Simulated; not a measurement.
Reaction: BN2H4F (SMILES NB(N)F) → BNH2F (SMILES N[B]F, doublet) + NH2 (SMILES [NH2], doublet) (the B-N bond breaks)
Each species at its own B3LYP-D3(BJ)/def2-TZVP minimum, one conformer.

Total energies in hartree. Radicals and triplets start from unrestricted determinants; spin-orbit coupling is neglected. Correlated methods leave the cores frozen. No relativity.

```csv
species,HF/cc-pVTZ,CCSD(T)/cc-pVTZ,HF/cc-pVQZ,CCSD(T)/cc-pVQZ,CCSD(T)/cc-pVDZ,CCSDT(Q)/cc-pVDZ
1: BN2H4F (SMILES NB(N)F),-235.60476,-236.42551,-235.62376,-236.50174,-236.16866,-236.17066
"2: BNH2F (SMILES N[B]F, doublet)",-179.85295,-180.42110,-179.86759,-180.47767,-180.23243,-180.23404
"3: NH2 (SMILES [NH2], doublet)",-55.58579,-55.79359,-55.59045,-55.81078,-55.73272,-55.73328
```

Q: Work out the bond dissociation energy (0 K, harmonic B3LYP-D3(BJ) zero-point energies) in kcal/mol: take Hartree-Fock from cc-pVQZ, extrapolate the CCSD(T) correlation energy as X^-3 (X = 3, 4), and add CCSDT(Q) - CCSD(T) in cc-pVDZ. The further terms named in the bracket sum to -0.00972 hartree. 1 hartree = 627.51 kcal/mol.

A: 
Species 1: correlation (64·(-0.87798) - 27·(-0.82075))/37 = -0.91974; step -0.00200; E1 = -235.62376 + (-0.91974) + (-0.00200) = -236.54550
Species 2: correlation (64·(-0.61008) - 27·(-0.56815))/37 = -0.64068; step -0.00161; E2 = -179.86759 + (-0.64068) + (-0.00161) = -180.50988
Species 3: correlation (64·(-0.22033) - 27·(-0.20780))/37 = -0.22947; step -0.00056; E3 = -55.59045 + (-0.22947) + (-0.00056) = -55.82048
-1·E1 +1·E2 +1·E3 -0.00972 = 0.20542 hartree = 128.9 kcal/mol.
